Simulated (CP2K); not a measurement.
# AM1 run of C3H4FO− (SMILES C/C(F)=C/[O-])

What is the vertical ionisation energy of C3H4FO− at AM1? 

The results are computed with CP2K 2026.2.

2 further runs of the same task are left out: 2 set aside as unsound or not needed.

## (1) The molecule

The species is C3H4FO− (9 atoms), meant as a singlet with charge -1. SMILES: `C/C(F)=C/[O-]`. The coordinates come from a GFN2-xTB relaxation.

Bond lengths: C1–C2 1.501 Å, C2–F3 1.416 Å, C2–C4 1.355 Å, C4–O5 1.257 Å, C1–H6 1.098 Å, C1–H7 1.090 Å, C1–H8 1.097 Å, C4–H9 1.136 Å. Some angles: C1–C2–F3 111.6°, C1–C2–C4 126.9°, F3–C2–C4 121.6°, C2–C4–O5 132.3°, C2–C1–H6 112.4°, C2–C1–H7 108.9°, C2–C1–H8 112.3°, C2–C4–H9 109.5°, O5–C4–H9 118.2°, H6–C1–H7 107.9°.

## (2) The energy at AM1

File molecule.inp:

```
&FORCE_EVAL
 METHOD Quickstep
 &DFT
  CHARGE -1
  &QS
   METHOD AM1
   EPS_DEFAULT 1.0E-10
   &SE
    &COULOMB
     CUTOFF [angstrom] 50
     RC_RANGE [angstrom] 0
    &END COULOMB
    &EXCHANGE
     CUTOFF [angstrom] 50
     RC_RANGE [angstrom] 0
    &END EXCHANGE
   &END SE
  &END QS
  &POISSON
   PERIODIC NONE
   POISSON_SOLVER ANALYTIC
  &END POISSON
  &SCF
   SCF_GUESS ATOMIC
   EPS_SCF 1.0E-07
   MAX_SCF 50
   &OT
    MINIMIZER DIIS
    PRECONDITIONER FULL_ALL
   &END OT
   &OUTER_SCF
    EPS_SCF 1.0E-07
    MAX_SCF 10
   &END OUTER_SCF
  &END SCF
  &PRINT
   &MOMENTS
    PERIODIC F
    REFERENCE COM
    MAX_MOMENT 1
   &END MOMENTS
   &MO_CUBES
    NLUMO 3
    NHOMO -1
    WRITE_CUBE F
   &END MO_CUBES
   &HIRSHFELD OFF
   &END HIRSHFELD
  &END PRINT
 &END DFT
 &SUBSYS
  &CELL
   ABC 19.1 20.4 17.7
   PERIODIC NONE
  &END CELL
  &COORD
   C      9.139035     8.695885     8.749675
   C      9.731565    10.069645     8.871155
   F     11.121015    10.062605     8.599725
   C      9.077825    11.210665     9.196605
   O      9.464025    12.399385     9.327695
   H      8.719165     8.335205     9.697555
   H      9.920625     8.000615     8.443575
   H      8.337185     8.653405     8.002445
   H      7.978985    10.981335     9.371005
  &END COORD
 &END SUBSYS
&END FORCE_EVAL

&GLOBAL
 PROJECT molecule
 RUN_TYPE ENERGY
 PRINT_LEVEL MEDIUM
&END GLOBAL
```

The run is started by

```
$ OMP_NUM_THREADS=1 cp2k.psmp -i molecule.inp -o molecule.out
```

Standard output:

```text
CP2K| version string:                                       CP2K version 2026.2
[...]
 GLOBAL| Method name                                                        CP2K
[...]
 GLOBAL| Run type                                                         ENERGY
[...]
                             - Atoms:                                          9
[...]
                             - Spherical basis functions:                     24
[...]
 Number of electrons:                                                         30
[...]
     1 OT DIIS     0.15E+00    0.0     0.35861300       -40.1749363793 -4.02E+01
[...]
     9 OT DIIS     0.15E+00    0.0     0.00000005       -45.7639454703 -3.70E-12
  *** SCF run converged in     9 steps ***
  Core-core repulsion energy [eV]:                           2119.48787383921990
  Core Hamiltonian energy [eV]:                             -2057.80111665544155
  Two-electron integral energy [eV]:                        -2613.97408833112468
  Electronic energy [eV]:                                   -3364.78816082100411
  Total energy [eV]:                                        -1245.30028698178421
  Atomic reference energy [eV]:                              1241.09396242325124
  Heat of formation [kcal/mol]:                               -97.00015636384430
[...]
 SE_DIPOLE| Moment [Debye]          0.81320838       3.76550754       0.50079615
 SE_DIPOLE| Derivative [a.u.]       0.00000000       0.00000000       0.00000000
 *** WARNING in qs_scf_post_se.F:140 :: Printing of MO cube files not ***
 *** implemented for Semi-Empirical method.                           ***
 ENERGY| Total FORCE_EVAL ( QS ) energy [hartree]            -45.763945470261049
[...]
```

Run time: 1.4 s. Hardware: 1 thread of Intel Xeon Platinum 8488C (Sapphire Rapids), shared host; peak memory 0.19 GiB.

## (3) Doublet neutral C3H4FO

File qs.inp:

```
&FORCE_EVAL
   METHOD QUICKSTEP
   &DFT
      MULTIPLICITY 2
      LSD T
      &QS
         METHOD AM1
         EPS_DEFAULT 1.0E-10
         &SE
            &COULOMB
               CUTOFF [angstrom] 50
               RC_RANGE [angstrom] 0
            &END COULOMB
            &EXCHANGE
               CUTOFF [angstrom] 50
               RC_RANGE [angstrom] 0
            &END EXCHANGE
         &END SE
      &END QS
      &POISSON
         PERIODIC NONE
         POISSON_SOLVER ANALYTIC
      &END POISSON
      &SCF
         SCF_GUESS ATOMIC
         EPS_SCF 1.0E-07
         MAX_SCF 100
         ADDED_MOS 4
         &DIAGONALIZATION
            ALGORITHM STANDARD
         &END DIAGONALIZATION
         &MIXING
            METHOD DIRECT_P_MIXING
            ALPHA 0.4
         &END MIXING
      &END SCF
      &PRINT
         &MOMENTS
            PERIODIC F
            REFERENCE COM
            MAX_MOMENT 1
         &END MOMENTS
         &MO ON
            ENERGIES T
            OCCUPATION_NUMBERS T
            NDIGITS 6
            &EACH
               QS_SCF 0
            &END EACH
            ADD_LAST NUMERIC
         &END MO
         &HIRSHFELD OFF
         &END HIRSHFELD
      &END PRINT
   &END DFT
   &SUBSYS
      ! box in angstrom
      &CELL
         ABC 19.1 20.4 17.7
         PERIODIC NONE
      &END CELL
      &COORD
         C      9.139035     8.695885     8.749675
         C      9.731565    10.069645     8.871155
         F     11.121015    10.062605     8.599725
         C      9.077825    11.210665     9.196605
         O      9.464025    12.399385     9.327695
         H      8.719165     8.335205     9.697555
         H      9.920625     8.000615     8.443575
         H      8.337185     8.653405     8.002445
         H      7.978985    10.981335     9.371005
      &END COORD
   &END SUBSYS
&END FORCE_EVAL

&GLOBAL
   PROJECT_NAME qs
   RUN_TYPE ENERGY
   PRINT_LEVEL MEDIUM
&END GLOBAL
```

The run is started by

```
$ OMP_NUM_THREADS=1 cp2k.psmp -i qs.inp > qs.out 2>&1
```

Standard output:

```text
CP2K| version string:                                       CP2K version 2026.2
[...]
 GLOBAL| Method name                                                        CP2K
[...]
 GLOBAL| Run type                                                         ENERGY
[...]
                             - Atoms:                                          9
[...]
                             - Spherical basis functions:                     24
[...]
 Number of electrons:                                                         15
[...]
     1 P_Mix/Diag. 0.40E+00    0.0     0.40482110       -38.6143229998 -3.86E+01
[...]
    27 DIIS/Diag.  0.11E-06    0.0     0.00000008       -45.7008719504 -1.71E-13
  *** SCF run converged in    27 steps ***
  Core-core repulsion energy [eV]:                           2119.48787383921990
  Core Hamiltonian energy [eV]:                             -2011.71100184887450
  Two-electron integral energy [eV]:                        -2702.72168242385305
  Electronic energy [eV]:                                   -3363.07184306080080
  Total energy [eV]:                                        -1243.58396922158113
  Atomic reference energy [eV]:                              1241.09396242325124
  Heat of formation [kcal/mol]:                               -57.42092542409022
[...]
 SE_DIPOLE| Moment [Debye]          1.97892432       3.11426821       0.15078538
 SE_DIPOLE| Derivative [a.u.]       0.00000000       0.00000000       0.00000000
 ENERGY| Total FORCE_EVAL ( QS ) energy [hartree]            -45.700871950397065
[...]
```

It took 0.92 s on 1 thread of Intel Xeon Platinum 8488C (Sapphire Rapids), shared host; peak memory 0.19 GiB.

## (4) Summary of results

Level: AM1.

```
                                                  quantity           value
                             singlet C3H4FO−: total energy    -45.76395 Eh
                        singlet C3H4FO−: heat of formation  -97.0 kcal/mol
                      doublet neutral C3H4FO: total energy    -45.70087 Eh
                     doublet neutral C3H4FO: dipole moment          3.69 D
doublet neutral C3H4FO: HOMO energy (highest over α and β)       -10.22 eV
 doublet neutral C3H4FO: LUMO energy (lowest over α and β)        -1.27 eV
                 doublet neutral C3H4FO: heat of formation  -57.4 kcal/mol
       vertical detachment energy (to the doublet neutral)        1.716 eV
```

In words: Removing an electron at fixed nuclei costs 1.72 eV (166 kJ/mol).
